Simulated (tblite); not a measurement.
Species: C4H3ClO.
Atom-mapped SMILES: `[CH3:1][C:2]#[C:3][C:4](=[O:5])[Cl:6]` (hydrogens: H7, H8, H9 on C1)

Computed with GFN2-xTB (tblite), gas phase: L-BFGS steps from a force-field or distance-geometry start until the largest atomic force falls under 0.01 eV/Å.

Step 22: E = -507.2802 eV
```
atom  x, y, z in Å  |  force x, y, z in eV/Å
C1     -1.2933   -0.3182    1.3050    0.004   0.009   0.005
C2     -0.2818   -0.0232    0.3292   -0.014   0.024   0.001
C3      0.5621    0.2652   -0.4830    0.009  -0.026  -0.009
C4      1.5555    0.5725   -1.4384    0.004  -0.001   0.006
O5      2.0237    1.6213   -1.7323   -0.009   0.006   0.006
Cl6     2.1052   -0.9232   -2.2514   -0.016  -0.010   0.011
H7     -1.6788    0.6088    1.7273   -0.020  -0.002   0.012
H8     -2.1099   -0.8715    0.8419    0.022   0.006  -0.021
H9     -0.8692   -0.9256    2.1038    0.020  -0.005  -0.011
```

Step 23: E = -507.2803 eV
```
atom  x, y, z in Å  |  force x, y, z in eV/Å
C1     -1.2934   -0.3180    1.3052    0.011   0.008  -0.006
C2     -0.2824   -0.0216    0.3295    0.002   0.027  -0.009
C3      0.5621    0.2658   -0.4825    0.012  -0.021  -0.011
C4      1.5557    0.5729   -1.4381   -0.008  -0.024   0.008
O5      2.0245    1.6209   -1.7334   -0.006   0.018   0.007
Cl6     2.1045   -0.9241   -2.2510   -0.019  -0.003   0.017
H7     -1.6802    0.6075    1.7283   -0.024   0.014   0.019
H8     -2.1086   -0.8715    0.8413    0.005  -0.005  -0.027
H9     -0.8686   -0.9258    2.1027    0.025  -0.014   0.002
```

Step 24: E = -507.2805 eV
```
atom  x, y, z in Å  |  force x, y, z in eV/Å
C1     -1.2934   -0.3175    1.3055    0.019   0.007  -0.019
C2     -0.2834   -0.0180    0.3300    0.023   0.030  -0.019
C3      0.5622    0.2669   -0.4818    0.013  -0.012  -0.010
C4      1.5562    0.5735   -1.4377   -0.022  -0.049   0.008
O5      2.0256    1.6202   -1.7351   -0.003   0.027   0.009
Cl6     2.1026   -0.9262   -2.2497   -0.019   0.005   0.021
H7     -1.6829    0.6053    1.7303   -0.025   0.029   0.025
H8     -2.1063   -0.8716    0.8396   -0.015  -0.017  -0.031
H9     -0.8671   -0.9265    2.1008    0.029  -0.019   0.015
```

Step 25: E = -507.2808 eV
```
atom  x, y, z in Å  |  force x, y, z in eV/Å
C1     -1.2933   -0.3168    1.3059    0.022   0.004  -0.031
C2     -0.2849   -0.0113    0.3307    0.043   0.030  -0.023
C3      0.5627    0.2694   -0.4807    0.010  -0.002  -0.007
C4      1.5568    0.5740   -1.4371   -0.033  -0.063   0.004
O5      2.0277    1.6189   -1.7379   -0.001   0.027   0.012
Cl6     2.0987   -0.9297   -2.2467   -0.017   0.014   0.023
H7     -1.6881    0.6018    1.7344   -0.019   0.034   0.027
H8     -2.1023   -0.8723    0.8360   -0.032  -0.026  -0.028
H9     -0.8637   -0.9280    2.0975    0.025  -0.017   0.022
```

**Question.** Estimate the geometry and energy of step 26. (The exact step hangs on the optimiser's Hessian estimate; all steps are aligned on step 25, rigid shifts and turns removed.)

**Answer.** E = -507.2811 eV, largest force 0.058 eV/Å
```
atom  x, y, z in Å  |  force x, y, z in eV/Å
C1     -1.2930   -0.3160    1.3058    0.016   0.001  -0.032
C2     -0.2860   -0.0029    0.3315    0.045   0.023  -0.012
C3      0.5635    0.2734   -0.4793    0.004   0.004  -0.003
C4      1.5573    0.5741   -1.4367   -0.031  -0.049  -0.003
O5      2.0301    1.6172   -1.7411    0.000   0.014   0.013
Cl6     2.0933   -0.9340   -2.2422   -0.011   0.016   0.020
H7     -1.6943    0.5980    1.7394   -0.004   0.019   0.017
H8     -2.0981   -0.8736    0.8311   -0.031  -0.023  -0.015
H9     -0.8592   -0.9301    2.0937    0.012  -0.004   0.014
```

The energy changes by -0.0003 eV. The first-order estimate −F·Δx gives -0.0004 eV and the mean of the old and new forces, exact on a quadratic surface, -0.0003 eV. The step makes an angle of 80° with the force vector and moves no atom by more than 0.009 Å.

The cost below is that of the whole relaxation. Hardware: one thread, Arm Neoverse V2 (aarch64), shared host with 96 logical CPUs at a one-minute load of 64. Cost: 0.11 s wall.
